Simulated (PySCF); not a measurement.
# C5H5F: core binding energies at several levels of theory, part 3 of 4

PySCF 2.14.0. Atoms count from 0.

**8. Core-electron binding energies: SCAN, X2C**

What the job is given:

```
{"job": {"kind": "xps", "basis": "pcX-1"}, "charge": 0, "multiplicity": 1}
C      1.805607    -0.790273     0.361394
C      1.053764    -0.129990    -0.525742
F      1.553819     0.230014    -1.710348
C     -0.312058     0.251719    -0.320405
C     -1.408538     0.824026    -0.731142
C     -1.461920     0.213778     0.635689
H      1.375993    -1.074016     1.321589
H      2.841410    -1.046832     0.135243
H     -1.955331     1.363085    -1.499139
H     -2.004717    -0.732159     0.793776
H     -1.448243     0.862503     1.526435
```

Method: delta-SCF UKS SCAN, pcX-1 on the ionised atom, pcseg-1 elsewhere, spin-free X2C.

Output:

```text
ground state, core basis on atom 0 (C), 119 functions
  cycle   1  E = -293.17986112  |g| = 5.14e-01
  cycle   2  E = -293.12771653  |g| = 7.19e-01
  cycle   3  E = -293.23317916  |g| = 1.33e-01
  cycle   4  E = -293.23742900  |g| = 4.79e-02
  cycle   5  E = -293.23796227  |g| = 2.11e-02
  cycle   6  E = -293.23805387  |g| = 4.39e-03
  cycle   7  E = -293.23805804  |g| = 3.11e-03
  cycle   8  E = -293.23805737  |g| = 1.07e-03
  cycle   9  E = -293.23805797  |g| = 4.04e-04
  E(ground) = -293.24350882 Eh
hole in C 1s of atom 0
  cycle   1  E = -281.98552406  |g| = 1.51e+00
  cycle   2  E = -280.88572422  |g| = 1.95e+00
  cycle   3  E = -282.34529314  |g| = 6.24e-01
  cycle   4  E = -282.43032409  |g| = 4.89e-01
  cycle   5  E = -282.56229868  |g| = 1.28e-01
  cycle   6  E = -282.56992103  |g| = 5.78e-02
  cycle   7  E = -282.57142700  |g| = 1.34e-02
  cycle   8  E = -282.57148387  |g| = 8.59e-03
  cycle   9  E = -282.57152799  |g| = 2.70e-03
  cycle  10  E = -282.57153833  |g| = 1.93e-03
  cycle  11  E = -282.57154410  |g| = 9.17e-04
  cycle  12  E = -282.57154828  |g| = 7.92e-04
  cycle  13  E = -282.57154869  |g| = 3.93e-04
  E(ion) = -282.57717557 Eh   <S^2> = 0.7854   hole on atom = 1.000   binding energy = 290.246 eV
ground state, core basis on atom 1 (C), 119 functions
  cycle   1  E = -293.23751187  |g| = 5.32e-02
  cycle   2  E = -293.23452229  |g| = 1.12e-01
  cycle   3  E = -293.23812449  |g| = 1.54e-02
  cycle   4  E = -293.23817437  |g| = 7.65e-03
  cycle   5  E = -293.23818493  |g| = 3.18e-03
  cycle   6  E = -293.23818763  |g| = 6.70e-04
  cycle   7  E = -293.23818718  |g| = 2.43e-04
  E(ground) = -293.24334134 Eh
hole in C 1s of atom 1
  cycle   1  E = -281.88969304  |g| = 1.51e+00
  cycle   2  E = -278.39550366  |g| = 2.82e+00
  cycle   3  E = -281.68144382  |g| = 1.32e+00
  cycle   4  E = -282.34126801  |g| = 5.22e-01
  cycle   5  E = -282.28044009  |g| = 4.97e-01
  cycle   6  E = -282.42324778  |g| = 2.19e-01
  cycle   7  E = -282.45519703  |g| = 5.24e-02
  cycle   8  E = -282.45651502  |g| = 3.09e-02
  cycle   9  E = -282.45725233  |g| = 1.52e-02
  cycle  10  E = -282.45765303  |g| = 1.17e-02
  cycle  11  E = -282.45807626  |g| = 1.00e-02
  cycle  12  E = -282.45865135  |g| = 7.59e-03
  cycle  13  E = -282.45894519  |g| = 4.54e-03
  cycle  14  E = -282.45899406  |g| = 2.23e-03
  cycle  15  E = -282.45901052  |g| = 1.31e-03
  cycle  16  E = -282.45901017  |g| = 1.23e-03
  cycle  17  E = -282.45901124  |g| = 5.99e-04
  cycle  18  E = -282.45901219  |g| = 2.67e-04
  E(ion) = -282.46433577 Eh   <S^2> = 0.9670   hole on atom = 1.000   binding energy = 293.312 eV
ground state, core basis on atom 2 (F), 119 functions
  cycle   1  E = -293.23470130  |g| = 4.19e-02
  cycle   2  E = -293.23415674  |g| = 5.45e-02
  cycle   3  E = -293.23482247  |g| = 1.87e-02
  cycle   4  E = -293.23489793  |g| = 9.79e-03
  cycle   5  E = -293.23492027  |g| = 1.78e-03
  cycle   6  E = -293.23492085  |g| = 7.91e-04
  cycle   7  E = -293.23492068  |g| = 2.19e-04
  E(ground) = -293.24188543 Eh
hole in F 1s of atom 2
  cycle   1  E = -266.87225601  |g| = 2.57e+00
  cycle   2  E = -265.27162490  |g| = 2.58e+00
  cycle   3  E = -266.98945997  |g| = 1.14e+00
  cycle   4  E = -267.61691934  |g| = 5.32e-01
  cycle   5  E = -267.69662297  |g| = 3.22e-01
  cycle   6  E = -267.74731093  |g| = 1.23e-01
  cycle   7  E = -267.75439760  |g| = 5.54e-02
  cycle   8  E = -267.75621078  |g| = 7.32e-03
  cycle   9  E = -267.75624281  |g| = 4.43e-03
  cycle  10  E = -267.75626077  |g| = 2.24e-03
  cycle  11  E = -267.75627420  |g| = 2.20e-03
  cycle  12  E = -267.75625760  |g| = 1.96e-03
  cycle  13  E = -267.75622082  |g| = 9.36e-04
  cycle  14  E = -267.75622013  |g| = 5.56e-04
  cycle  15  E = -267.75622128  |g| = 3.75e-04
  E(ion) = -267.76938910 Eh   <S^2> = 0.7568   hole on atom = 1.000   binding energy = 693.142 eV
ground state, core basis on atom 3 (C), 119 functions
  cycle   1  E = -293.23809623  |g| = 3.95e-02
  cycle   2  E = -293.23726753  |g| = 6.92e-02
  cycle   3  E = -293.23832759  |g| = 1.40e-02
  cycle   4  E = -293.23836819  |g| = 7.05e-03
  cycle   5  E = -293.23837894  |g| = 2.64e-03
  cycle   6  E = -293.23838049  |g| = 5.51e-04
  cycle   7  E = -293.23838021  |g| = 2.19e-04
  E(ground) = -293.24417360 Eh
hole in C 1s of atom 3
  cycle   1  E = -281.96338539  |g| = 1.52e+00
  cycle   2  E = -280.88583259  |g| = 2.06e+00
  cycle   3  E = -282.40557964  |g| = 5.37e-01
  cycle   4  E = -282.48277261  |g| = 3.24e-01
  cycle   5  E = -282.52753672  |g| = 1.43e-01
  cycle   6  E = -282.53495280  |g| = 8.50e-02
  cycle   7  E = -282.53937367  |g| = 1.77e-02
  cycle   8  E = -282.53976477  |g| = 1.24e-02
  cycle   9  E = -282.54006155  |g| = 1.04e-02
  cycle  10  E = -282.54039059  |g| = 9.79e-03
  cycle  11  E = -282.54091576  |g| = 5.76e-03
  cycle  12  E = -282.54104803  |g| = 2.94e-03
  cycle  13  E = -282.54107340  |g| = 2.13e-03
  cycle  14  E = -282.54108124  |g| = 8.76e-04
  cycle  15  E = -282.54108141  |g| = 4.00e-04
  E(ion) = -282.54559927 Eh   <S^2> = 0.9281   hole on atom = 1.000   binding energy = 291.123 eV
ground state, core basis on atom 4 (C), 119 functions
  cycle   1  E = -293.23746416  |g| = 5.59e-02
  cycle   2  E = -293.23337640  |g| = 1.34e-01
  cycle   3  E = -293.23817351  |g| = 1.13e-02
  cycle   4  E = -293.23819703  |g| = 7.77e-03
  cycle   5  E = -293.23821123  |g| = 2.66e-03
  cycle   6  E = -293.23821370  |g| = 7.24e-04
  cycle   7  E = -293.23821306  |g| = 2.05e-04
  E(ground) = -293.24377507 Eh
hole in C 1s of atom 4
  cycle   1  E = -281.96735762  |g| = 1.51e+00
  cycle   2  E = -280.52449048  |g| = 2.12e+00
  cycle   3  E = -282.31996907  |g| = 6.40e-01
  cycle   4  E = -282.43317019  |g| = 4.23e-01
  cycle   5  E = -282.53228620  |g| = 2.16e-01
  cycle   6  E = -282.55742188  |g| = 4.85e-02
  cycle   7  E = -282.55859698  |g| = 1.34e-02
  cycle   8  E = -282.55873372  |g| = 7.26e-03
  cycle   9  E = -282.55879121  |g| = 3.80e-03
  cycle  10  E = -282.55883239  |g| = 2.93e-03
  cycle  11  E = -282.55887920  |g| = 2.42e-03
  cycle  12  E = -282.55889848  |g| = 1.63e-03
  cycle  13  E = -282.55890783  |g| = 6.80e-04
  cycle  14  E = -282.55890924  |g| = 2.52e-04
  E(ion) = -282.56423800 Eh   <S^2> = 0.8258   hole on atom = 1.000   binding energy = 290.605 eV
ground state, core basis on atom 5 (C), 119 functions
  cycle   1  E = -293.23692558  |g| = 4.44e-02
  cycle   2  E = -293.23522761  |g| = 8.77e-02
  cycle   3  E = -293.23728967  |g| = 1.83e-02
  cycle   4  E = -293.23737870  |g| = 5.65e-03
  cycle   5  E = -293.23738601  |g| = 1.48e-03
  cycle   6  E = -293.23738637  |g| = 6.22e-04
  cycle   7  E = -293.23738574  |g| = 1.31e-04
  E(ground) = -293.24253376 Eh
hole in C 1s of atom 5
  cycle   1  E = -281.97081944  |g| = 1.50e+00
  cycle   2  E = -281.15858459  |g| = 1.89e+00
  cycle   3  E = -282.46177002  |g| = 3.99e-01
  cycle   4  E = -282.48541275  |g| = 2.84e-01
  cycle   5  E = -282.52640931  |g| = 1.31e-01
  cycle   6  E = -282.53595662  |g| = 4.97e-02
  cycle   7  E = -282.53688869  |g| = 1.20e-02
  cycle   8  E = -282.53695638  |g| = 4.89e-03
  cycle   9  E = -282.53697343  |g| = 2.51e-03
  cycle  10  E = -282.53697715  |g| = 1.98e-03
  cycle  11  E = -282.53698189  |g| = 1.07e-03
  cycle  12  E = -282.53698406  |g| = 7.12e-04
  cycle  13  E = -282.53698477  |g| = 7.11e-04
  cycle  14  E = -282.53698257  |g| = 6.59e-04
  cycle  15  E = -282.53697447  |g| = 5.11e-04
  cycle  16  E = -282.53697399  |g| = 2.67e-04
  E(ion) = -282.54136367 Eh   <S^2> = 0.7724   hole on atom = 1.000   binding energy = 291.194 eV
```

It took 36 s on 1 thread of Arm Neoverse V1, shared host; peak memory 0.53 GiB.

The holes in one table. −ε is the ground-state orbital energy:

```tsv
hole	stands for	environment	ΔSCF (eV)	−ε (eV)	⟨S²⟩
C1s on C0	C0	terminal =CH2 carbon	290.25	273.8	0.785
C1s on C1	C1	fully substituted alkene carbon	293.31 (doubtful)	276.4	0.967
F1s on F2	F2	vinylic fluorine	693.14	666.9	0.757
C1s on C3	C3	fully substituted alkene carbon	291.12 (doubtful)	274.4	0.928
C1s on C4	C4	alkene CH	290.61	274.3	0.826
C1s on C5	C5	three-membered-ring carbon	291.19	274.2	0.772
```

Doubtful: the ion did not converge, its hole moved, or its ⟨S²⟩ is well above 0.75.

**9. X-ray photoelectron lines: SCAN, X2C**

The job, as its differences from that of step 8:

```diff
@@ -1,2 +1,2 @@
-{"job": {"kind": "xps", "basis": "pcX-1"}, "charge": 0, "multiplicity": 1}
+{"job": {"kind": "xps", "basis": "def2-TZVP"}, "charge": 0, "multiplicity": 1}
 C      1.805607    -0.790273     0.361394
```

With the program's defaults for keys left out, this is: delta-SCF UKS SCAN, def2-TZVP on the ionised atom, pcseg-1 elsewhere, spin-free X2C.

Output:

```text
ground state, core basis on atom 0 (C), 126 functions
  cycle   1  E = -293.19764768  |g| = 5.19e-01
  cycle   2  E = -293.14626061  |g| = 7.19e-01
  cycle   3  E = -293.25224441  |g| = 1.36e-01
  cycle   4  E = -293.25683029  |g| = 4.73e-02
  cycle   5  E = -293.25734633  |g| = 2.17e-02
  cycle   6  E = -293.25744604  |g| = 5.14e-03
  cycle   7  E = -293.25744948  |g| = 3.86e-03
  cycle   8  E = -293.25745236  |g| = 9.55e-04
  cycle   9  E = -293.25745241  |g| = 3.99e-04
  E(ground) = -293.26340610 Eh
hole in C 1s of atom 0
  cycle   1  E = -282.00367873  |g| = 1.47e+00
  cycle   2  E = -280.91585651  |g| = 1.82e+00
  cycle   3  E = -282.29965866  |g| = 6.85e-01
  cycle   4  E = -282.46587737  |g| = 4.39e-01
  cycle   5  E = -282.56345070  |g| = 1.53e-01
  cycle   6  E = -282.57510092  |g| = 5.30e-02
  cycle   7  E = -282.57641776  |g| = 1.32e-02
  cycle   8  E = -282.57646689  |g| = 9.16e-03
  cycle   9  E = -282.57651916  |g| = 2.77e-03
  cycle  10  E = -282.57653039  |g| = 2.06e-03
  cycle  11  E = -282.57653855  |g| = 9.75e-04
  cycle  12  E = -282.57654243  |g| = 7.01e-04
  cycle  13  E = -282.57654409  |g| = 3.75e-04
  E(ion) = -282.58225975 Eh   <S^2> = 0.7856   hole on atom = 1.000   binding energy = 290.649 eV
ground state, core basis on atom 1 (C), 126 functions
  cycle   1  E = -293.26186477  |g| = 3.24e-02
  cycle   2  E = -293.26069116  |g| = 7.20e-02
  cycle   3  E = -293.26209919  |g| = 9.59e-03
  cycle   4  E = -293.26212216  |g| = 4.42e-03
  cycle   5  E = -293.26212670  |g| = 1.48e-03
  cycle   6  E = -293.26212647  |g| = 5.21e-04
  cycle   7  E = -293.26212588  |g| = 1.77e-04
  E(ground) = -293.26785676 Eh
hole in C 1s of atom 1
  cycle   1  E = -281.91570752  |g| = 1.48e+00
  cycle   2  E = -278.50022845  |g| = 2.67e+00
  cycle   3  E = -281.70193660  |g| = 1.31e+00
  cycle   4  E = -282.35111883  |g| = 5.25e-01
  cycle   5  E = -282.33709065  |g| = 4.38e-01
  cycle   6  E = -282.43311925  |g| = 2.27e-01
  cycle   7  E = -282.46761563  |g| = 4.97e-02
  cycle   8  E = -282.46891084  |g| = 2.95e-02
  cycle   9  E = -282.46968131  |g| = 1.51e-02
  cycle  10  E = -282.47011602  |g| = 1.25e-02
  cycle  11  E = -282.47061585  |g| = 1.06e-02
  cycle  12  E = -282.47119484  |g| = 7.76e-03
  cycle  13  E = -282.47147924  |g| = 4.47e-03
  cycle  14  E = -282.47151167  |g| = 2.26e-03
  cycle  15  E = -282.47152589  |g| = 1.07e-03
  cycle  16  E = -282.47152587  |g| = 7.79e-04
  cycle  17  E = -282.47152647  |g| = 4.21e-04
  E(ion) = -282.47697747 Eh   <S^2> = 0.9653   hole on atom = 1.000   binding energy = 293.635 eV
ground state, core basis on atom 2 (F), 126 functions
  cycle   1  E = -293.29542459  |g| = 6.05e-02
  cycle   2  E = -293.29374346  |g| = 1.07e-01
  cycle   3  E = -293.29579649  |g| = 1.87e-02
  cycle   4  E = -293.29586633  |g| = 1.12e-02
  cycle   5  E = -293.29589994  |g| = 2.23e-03
  cycle   6  E = -293.29590178  |g| = 7.05e-04
  cycle   7  E = -293.29590221  |g| = 1.79e-04
  E(ground) = -293.30297702 Eh
hole in F 1s of atom 2
  cycle   1  E = -266.92436742  |g| = 2.46e+00
  cycle   2  E = -265.35255319  |g| = 2.36e+00
  cycle   3  E = -266.97031290  |g| = 1.18e+00
  cycle   4  E = -267.67504482  |g| = 5.05e-01
  cycle   5  E = -267.72963513  |g| = 3.38e-01
  cycle   6  E = -267.78635106  |g| = 1.27e-01
  cycle   7  E = -267.79401147  |g| = 5.60e-02
  cycle   8  E = -267.79583822  |g| = 7.76e-03
  cycle   9  E = -267.79587643  |g| = 4.45e-03
  cycle  10  E = -267.79589420  |g| = 2.27e-03
  cycle  11  E = -267.79590692  |g| = 2.22e-03
  cycle  12  E = -267.79589225  |g| = 2.00e-03
  cycle  13  E = -267.79585287  |g| = 9.62e-04
  cycle  14  E = -267.79585307  |g| = 5.69e-04
  cycle  15  E = -267.79585410  |g| = 3.92e-04
  E(ion) = -267.80968635 Eh   <S^2> = 0.7566   hole on atom = 1.000   binding energy = 693.708 eV
ground state, core basis on atom 3 (C), 126 functions
  cycle   1  E = -293.25913863  |g| = 7.59e-02
  cycle   2  E = -293.25723862  |g| = 1.31e-01
  cycle   3  E = -293.25999907  |g| = 8.62e-03
  cycle   4  E = -293.26000950  |g| = 5.53e-03
  cycle   5  E = -293.26001898  |g| = 1.01e-03
  cycle   6  E = -293.26001998  |g| = 8.00e-04
  cycle   7  E = -293.26001950  |g| = 1.45e-04
  E(ground) = -293.26651352 Eh
hole in C 1s of atom 3
  cycle   1  E = -281.98505850  |g| = 1.48e+00
  cycle   2  E = -280.90216989  |g| = 1.95e+00
  cycle   3  E = -282.37631407  |g| = 5.96e-01
  cycle   4  E = -282.49031311  |g| = 3.20e-01
  cycle   5  E = -282.53291625  |g| = 1.56e-01
  cycle   6  E = -282.54308502  |g| = 8.59e-02
  cycle   7  E = -282.54751089  |g| = 1.88e-02
  cycle   8  E = -282.54793551  |g| = 1.27e-02
  cycle   9  E = -282.54825628  |g| = 1.07e-02
  cycle  10  E = -282.54861093  |g| = 1.01e-02
  cycle  11  E = -282.54916405  |g| = 6.03e-03
  cycle  12  E = -282.54930776  |g| = 3.11e-03
  cycle  13  E = -282.54933952  |g| = 1.97e-03
  cycle  14  E = -282.54934682  |g| = 1.07e-03
  cycle  15  E = -282.54934736  |g| = 3.83e-04
  E(ion) = -282.55413051 Eh   <S^2> = 0.9302   hole on atom = 1.000   binding energy = 291.499 eV
ground state, core basis on atom 4 (C), 126 functions
  cycle   1  E = -293.25813581  |g| = 2.93e-02
  cycle   2  E = -293.25708973  |g| = 6.86e-02
  cycle   3  E = -293.25834068  |g| = 8.09e-03
  cycle   4  E = -293.25835739  |g| = 3.45e-03
  cycle   5  E = -293.25836099  |g| = 1.52e-03
  cycle   6  E = -293.25835893  |g| = 4.90e-04
  E(ground) = -293.26457378 Eh
hole in C 1s of atom 4
  cycle   1  E = -281.98725465  |g| = 1.48e+00
  cycle   2  E = -280.55121106  |g| = 1.99e+00
  cycle   3  E = -282.25277032  |g| = 7.27e-01
  cycle   4  E = -282.47796986  |g| = 3.52e-01
  cycle   5  E = -282.52707221  |g| = 2.60e-01
  cycle   6  E = -282.56372667  |g| = 4.44e-02
  cycle   7  E = -282.56468969  |g| = 1.49e-02
  cycle   8  E = -282.56484431  |g| = 8.55e-03
  cycle   9  E = -282.56491395  |g| = 4.10e-03
  cycle  10  E = -282.56495579  |g| = 3.99e-03
  cycle  11  E = -282.56498327  |g| = 3.04e-03
  cycle  12  E = -282.56503388  |g| = 1.52e-03
  cycle  13  E = -282.56504603  |g| = 9.83e-04
  cycle  14  E = -282.56504803  |g| = 6.27e-04
  cycle  15  E = -282.56504921  |g| = 1.81e-04
  E(ion) = -282.57056068 Eh   <S^2> = 0.8264   hole on atom = 1.000   binding energy = 290.999 eV
ground state, core basis on atom 5 (C), 126 functions
  cycle   1  E = -293.25694829  |g| = 2.52e-02
  cycle   2  E = -293.25626579  |g| = 5.42e-02
  cycle   3  E = -293.25709422  |g| = 9.19e-03
  cycle   4  E = -293.25711581  |g| = 3.28e-03
  cycle   5  E = -293.25711845  |g| = 1.07e-03
  cycle   6  E = -293.25711775  |g| = 4.92e-04
  E(ground) = -293.26280503 Eh
hole in C 1s of atom 5
  cycle   1  E = -281.99064249  |g| = 1.47e+00
  cycle   2  E = -281.19675574  |g| = 1.76e+00
  cycle   3  E = -282.44391914  |g| = 4.47e-01
  cycle   4  E = -282.49217900  |g| = 2.84e-01
  cycle   5  E = -282.53322289  |g| = 1.29e-01
  cycle   6  E = -282.54251861  |g| = 4.76e-02
  cycle   7  E = -282.54336045  |g| = 1.30e-02
  cycle   8  E = -282.54344011  |g| = 5.02e-03
  cycle   9  E = -282.54345812  |g| = 2.94e-03
  cycle  10  E = -282.54346330  |g| = 2.11e-03
  cycle  11  E = -282.54346759  |g| = 1.07e-03
  cycle  12  E = -282.54346976  |g| = 7.49e-04
  cycle  13  E = -282.54347207  |g| = 7.36e-04
  cycle  14  E = -282.54346943  |g| = 6.90e-04
  cycle  15  E = -282.54345933  |g| = 3.86e-04
  E(ion) = -282.54789805 Eh   <S^2> = 0.7713   hole on atom = 1.000   binding energy = 291.567 eV
```

Wall time 40 s (1 thread of Arm Neoverse V1, shared host); peak memory 0.53 GiB.

Binding energies by hole, beside the orbital energy of the ground state; the difference holds orbital relaxation and, for a density functional, its self-interaction error:

```tsv
hole	stands for	environment	ΔSCF (eV)	−ε (eV)	⟨S²⟩
C1s on C0	C0	terminal =CH2 carbon	290.65	273.9	0.786
C1s on C1	C1	fully substituted alkene carbon	293.63 (doubtful)	276.4	0.965
F1s on F2	F2	vinylic fluorine	693.71	667.3	0.757
C1s on C3	C3	fully substituted alkene carbon	291.50 (doubtful)	274.4	0.930
C1s on C4	C4	alkene CH	291.00	274.3	0.826
C1s on C5	C5	three-membered-ring carbon	291.57	274.2	0.771
```

Doubtful: the ion did not converge, its hole moved, or its ⟨S²⟩ is well above 0.75.

(Continued in part 4 of 4.)
